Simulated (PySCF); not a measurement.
# CH4S2 (methyl hydrodisulfide): levels of theory compared

We compute a comparison of 6 runs (HF/ANO-RCC-MB, GHF/DZVP2, HF/aug-cc-pVDZ-DK, X3LYP-D3(BJ)/aug-cc-pVDZ, NEVPT2(10,9)/SBKJC, RI-MP2/def2-TZVPD) of CH4S2 (methyl hydrodisulfide). Input form: a Python script.

The results are computed with PySCF 2.14.0.

3 further runs of the same task are left out: 2 that didn't finish, 1 set aside as unsound or not needed.

## (1) Starting point

CH4S2 has 7 atoms, charge 0, and is taken as a singlet. SMILES: `CSS`. The coordinates come from a PBE0-D4/def2-TZVP relaxation. This is one conformer, not always the lowest.

Bond lengths: C1–S2 1.802 Å, S2–S3 2.037 Å, C1–H4 1.090 Å, C1–H5 1.089 Å, C1–H6 1.093 Å, S3–H7 1.349 Å. Angles: C1–S2–S3 103.0°, S2–C1–H4 111.1°, S2–C1–H5 110.8°, S2–C1–H6 106.0°, S2–S3–H7 99.3°, H4–C1–H5 110.4°, H4–C1–H6 109.2°, H5–C1–H6 109.3°.

## (2) The stability of the SCF solution at HF/ANO-RCC-MB (sfX2C, density fitting with aug-cc-pvtz-jkfit) (run 1)

The input, job.py:

```python
from pyscf import gto, scf

mol = gto.M(
    atom='''
C     -0.757700     0.531000    -0.254500
S      0.410700     0.313400     1.100600
S      1.938900    -0.712100     0.227800
H     -1.170500    -0.425600    -0.574100
H     -0.285300     1.039300    -1.094100
H     -1.562500     1.156200     0.139800
H      1.487600    -1.970200     0.408600
''',
    max_memory=1860,
    verbose=4,
    basis='ano-rcc-mb',
    spin=0,
    charge=0,
)

mf = scf.RHF(mol)
mf = mf.x2c()
mf = mf.density_fit(auxbasis='aug-cc-pvtz-jkfit')
mf.DIIS = scf.EDIIS
mf.init_guess = 'huckel'
mf.kernel()

e_final = mf.e_tot
print('E = %.10f Eh' % e_final)
mo_i, mo_e, stable_i, stable_e = mf.stability(internal=True, external=True, return_status=True)
print('stable: internal', stable_i, 'external', stable_e)
```

Started as:

```bash
$ OMP_NUM_THREADS=1 python job.py
```

Output:

```text
PySCF version 2.14.0

[... 62 lines left out ...]
Atomic HF for atom  C  converged. SCF energy = -37.285148160219
[... 23 lines left out ...]
Atomic HF for atom  S  converged. SCF energy = -396.910244942053
[... 2 lines left out ...]
Atomic HF for atom  H  converged. SCF energy = -0.493901149665406
[... 57 lines left out ...]
converged SCF energy = -837.254557820737
[... 7 lines left out ...]
stable: internal True external True
```

Run time: 2.3 s. Hardware: 1 thread of Arm Neoverse V2, shared host; peak memory 0.13 GiB.

## (3) A single-point energy at GHF/DZVP2 (X2C-SO) (run 2)

The input, input.py:

```python
from pyscf import gto, scf

mol = gto.M(
    atom='''
C   -0.757700   0.531000  -0.254500
S    0.410700   0.313400   1.100600
S    1.938900  -0.712100   0.227800
H   -1.170500  -0.425600  -0.574100
H   -0.285300   1.039300  -1.094100
H   -1.562500   1.156200   0.139800
H    1.487600  -1.970200   0.408600
''',
    max_memory=1860,
    basis='dzvp2',
    verbose=4,
    spin=0,
    charge=0,
)

mf = scf.GHF(mol).x2c1e()
mf.damp = 0.4
mf.level_shift = 1.0
mf.diis_start_cycle = 3
mf.kernel()

e_tot = mf.e_tot
print(f'total energy: {e_tot:.8f} hartree')
dip = mf.dip_moment()
pop, q = mf.mulliken_pop()
```

Started as:

```bash
$ OMP_NUM_THREADS=1 python input.py
```

Output:

```text
PySCF version 2.14.0

[... 77 lines left out ...]
converged SCF energy = -837.14226803126  <S^2> = 0.00034069704  2S+1 = 1.0006812
total energy: -837.14226803 hartree
Dipole moment(X, Y, Z, Debye): -1.67777, -0.62738, -1.20000
[... 13 lines left out ...]
charge of  6H =      0.04091  (     0.47955      0.47955 )
```

Run time: 5.7 s. Hardware: 1 thread of Arm Neoverse V2, shared host; peak memory 0.18 GiB.

Runs 3 to 5 aren't shown in full; the table further down has their settings and results.

## (4) The energy at RI-MP2/def2-TZVPD (density fitting with cc-pvtz-jkfit) (run 6)

The input, run.py:

```python
from pyscf import gto, scf, mp

mol = gto.M(
    atom='''
C     -1.431845     1.003445    -0.480935
S      0.776111     0.592240     2.079833
S      3.663990    -1.345674     0.430480
H     -2.211924    -0.804267    -1.084892
H     -0.539139     1.963992    -2.067549
H     -2.952697     2.184901     0.264184
H      2.811157    -3.723138     0.772142
''',
    unit='bohr',
    basis='def2-tzvpd',
    max_memory=1860,
    spin=0,
    symmetry=True,
    verbose=3,
)

calc0 = scf.RHF(mol)
calc0 = calc0.density_fit(auxbasis='cc-pvtz-jkfit')
calc0.kernel()

pt = mp.MP2(calc0, frozen=11).density_fit().run()
e_final = pt.e_tot
print(f'total energy: {e_final:.8f} hartree')
```

Started as:

```bash
$ OMP_NUM_THREADS=1 python run.py
```

Output:

```text
converged SCF energy = -835.298586845683
E(DFRMP2) = -835.8178289656  E_corr = -0.519242119916124
E(SCS-DFRMP2) = -835.817002310842  E_corr = -0.518415465158868
total energy: -835.81782897 hartree
```

It took 3 s on 1 thread of Arm Neoverse V2, shared host; peak memory 0.25 GiB.

## (5) All runs side by side

```csv
run,level,task,integral approximation,energy (Eh),dipole moment (D) of the reference,HOMO energy (eV),LUMO energy (eV),wall time
1,"HF/ANO-RCC-MB (sfX2C, density fitting with aug-cc-pvtz-jkfit)",stability,aug-cc-pvtz-jkfit,-837.254558,2.27,-10.78,3.37,2.3 s
2,GHF/DZVP2 (X2C-SO),energy,none,-837.142268,2.16,-9.85,3.12,5.7 s
3,"HF/aug-cc-pVDZ-DK (sfX2C, density fitting with aug-cc-pvtz-jkfit)",stability,aug-cc-pvtz-jkfit,-837.439668,1.94,-9.78,0.97,49 s
4,X3LYP-D3(BJ)/aug-cc-pVDZ,polarizability,none,-836.832079,1.77,-6.78,-0.87,9.3 min
5,"NEVPT2(10,9)/SBKJC (density fitting with aug-cc-pvtz-jkfit, core potential)",energy,aug-cc-pvtz-jkfit,-27.751182,2.72,-9.99,2.85,41 s
6,RI-MP2/def2-TZVPD (density fitting with cc-pvtz-jkfit),energy,cc-pvtz-jkfit,-835.817829,1.89,-9.79,1.37,3 s
```

## (6) Summary of results

| quantity | value |
| --- | --- |
| run 6: total energy | -835.81783 Eh |
| run 6: dipole moment (Hartree–Fock density) | 1.89 D |
| run 6: HOMO energy (Hartree–Fock orbitals) | -9.79 eV |
| run 6: LUMO energy (Hartree–Fock orbitals) | 1.37 eV |
| run 6: HOMO–LUMO gap (Hartree–Fock orbitals) | 11.16 eV |
| run 6: correlation energy (11 core orbitals frozen) | -519.2 mEh |

**Reading.** Over runs 1, 2, 3, 4 the dipole moment (its size) runs from 1.77 D (X3LYP-D3(BJ)/aug-cc-pVDZ) to 2.27 D (HF/ANO-RCC-MB). The two ends differ in method and basis and Hamiltonian. Over runs 1, 2, 3, 4 the HOMO–LUMO gap runs from 5.91 eV (X3LYP-D3(BJ)/aug-cc-pVDZ) to 14.16 eV (HF/ANO-RCC-MB). Some runs of one species differ in core potentials or relativity; totals across that change don't compare. In run 1 the basis is minimal, so the values are rough. All runs together took 11 min, the longest 9.3 min.
